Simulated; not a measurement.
Related cells compared by their volume per atom.

Cell A: Zr (hcp, P6₃/mmc), 2 atoms in the cell, k-point mesh 24×24×12 on the run's own vectors.
```
Zr
1.0
    3.23080     0.00000     0.00000
   -1.61540     2.79796     0.00000
    0.00000     0.00000     5.17752
Zr
2
Direct
  0.33333   0.66667   0.25000
  0.66667   0.33333   0.75000
```

Cell B: Zr (P6/mmm), 3 atoms in the cell; this is a structure built by hand that this text hasn't matched to a measured one, k-point mesh 20×18×18 on the run's own vectors.
```
CELL_PARAMETERS angstrom
      0.00000     0.00000     3.14530
      5.04690     0.00000     0.00000
     -2.52345     4.37074     0.00000
ATOMIC_POSITIONS crystal
  Zr 0.00000 0.00000 0.00000
  Zr 0.50000 0.33333 0.66667
  Zr 0.50000 0.66667 0.33333
```

Cell C: Zr (bcc, Im-3m), 1 atom in the cell, k-point mesh 24×24×24 on the run's own vectors.
```
CELL_PARAMETERS angstrom
     -1.78892     1.78892     1.78892
      1.78892    -1.78892     1.78892
      1.78892     1.78892    -1.78892
ATOMIC_POSITIONS crystal
  Zr 0.00000 0.00000 0.00000
```

Plane-wave PAW calculations with the program, its default PAW set. Each column's cells are at rest at that level. The structures are the rest points that the relaxations reached, not proven lowest. The meshes named are those of the closing points.

Values (Å³):

```
cell    PBE  r2SCAN (own geometry)
----  -----  ---------------------
A     23.40                  23.52
B     23.13                  23.15
C     22.90                  23.02
```

With PBE the value is lowest for C and highest for A. With r2SCAN (own geometry) the value is lowest for C and highest for A.
